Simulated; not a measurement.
Pulling on the Si1–H2 bond in SiH (multiplicity 2 held). Energies count from the point at 1.530 Å.


Restricted levels (R-, RO-) in cc, def2 and unpolarised 6-31G sets keep to the state of the molecule at rest. U- levels take the lowest unrestricted solution at each point, which mixes spins at long bonds. Full CI gives the lowest state of the spin. Levels need not reach the same state.

Cores are frozen in the correlated methods.

The values were computed with Gaussian orbitals.

The comparison value is 2.921 eV (FCI/cc-pV(D+d)Z). Full CI is exact for the correlated electrons in its own basis alone.

Question: Order these levels by the size of their error in the energy at R = 6.118 Å, against full CI in the same basis, smallest first: U-MP2/cc-pV(D+d)Z, U-HF/cc-pV(D+d)Z, RO-SCS-MP2/cc-pV(D+d)Z. Give each level's value less the comparison value.

Answer: RO-SCS-MP2/cc-pV(D+d)Z (0.047 eV), U-MP2/cc-pV(D+d)Z (-0.165 eV), U-HF/cc-pV(D+d)Z (-0.701 eV)

Doubts at one or more of the structures used: a spin-contaminated determinant (U-MP2/cc-pV(D+d)Z, U-HF/cc-pV(D+d)Z); a restricted determinant that unrestricted orbitals would lower (RO-SCS-MP2/cc-pV(D+d)Z).
